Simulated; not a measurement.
Results of revPBE (PAW) for trigonal Se.

Numerical settings: plane-wave cutoff 520 eV, 12×12×8 k mesh (along the axes of the cell as run), Fermi–Dirac smearing 0.01 eV, scalar-relativistic PAW data made under PBE.

Properties against volume:

Shape and atoms are relaxed at each volume.

| V (Å³/atom) | P (GPa) | direct gap at Γ (eV) | smallest gap on the k mesh (eV) | c (Å) |
|---|---|---|---|---|
| 60.683 | 0.01 | 3.047 | 1.908 | 4.992 |
| 61.947 | 0.01 | 3.050 | 1.911 | 4.993 |
| 63.211 | 0.00 | 3.051 | 1.913 | 4.994 |
| 64.476 | -0.01 | 3.053 | 1.916 | 4.994 |
| 65.740 | -0.01 | 3.054 | 1.920 | 4.994 |

The fundamental gap (1.90 eV at the equilibrium volume, with added k points) lies elsewhere than Γ–Γ.

Note: revPBE has no dispersion term and hardly binds the Se chains to each other. The relaxation started at 27.3 Å³/atom, close to the real crystal, and ended at more than twice that volume, in a very shallow minimum. The table thus describes nearly separate chains, and its gaps aren't those of trigonal Se at its real density.

Spin–orbit coupling is not included.

The program is a quantum-chemistry and plane-wave code.
